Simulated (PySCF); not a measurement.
Consider butyraldehyde, `CCCC=O` (C4H8O). Numbering: `[CH3:1][CH2:2][CH2:3][CH:4]=[O:5]`

These are calculated values, PBE0-D3(BJ)/def2-TZVP in PySCF (grid level 2) at geometries from PBE0-D3(BJ)/def2-SVP. Thermal corrections: GFN2-xTB frequencies, unscaled, ideal gas at 298.15 K and 1 bar, quasi-RRHO entropy. These were taken at the GFN2-xTB minima.

(1) Rank these bonds by dissociation enthalpy, weakest first.
A. C2–C3
B. C3–C4
C. C3–H
D. C1–H

Not ranked, since the method can't order them against a listed neighbour: C4–H (357 kJ/mol).

(2) For C2–C3, what are ΔE (electronic) and ΔG(298 K) of the homolysis?

## Answers

(1) A (323 kJ/mol), B (342 kJ/mol), C (355 kJ/mol), D (407 kJ/mol).

(2) ΔE = 350 and ΔG = 263 kJ/mol, beside ΔH = 323 kJ/mol. The radicals are `[CH2]C` and `[CH2]C=O`.

Known limits: the order of C3–H and C4–H is undecided: the gaps lie inside the method's error (some 10 kJ/mol, one structure a species); radicals beside a multiple bond are drawn in one resonance form, and their spin spreads.

Time and hardware: the PySCF run behind this (13 atoms in its input) took 6.7 min on one thread of Arm Neoverse V1, with a peak memory of 0.56 GiB. The host was shared with other jobs.
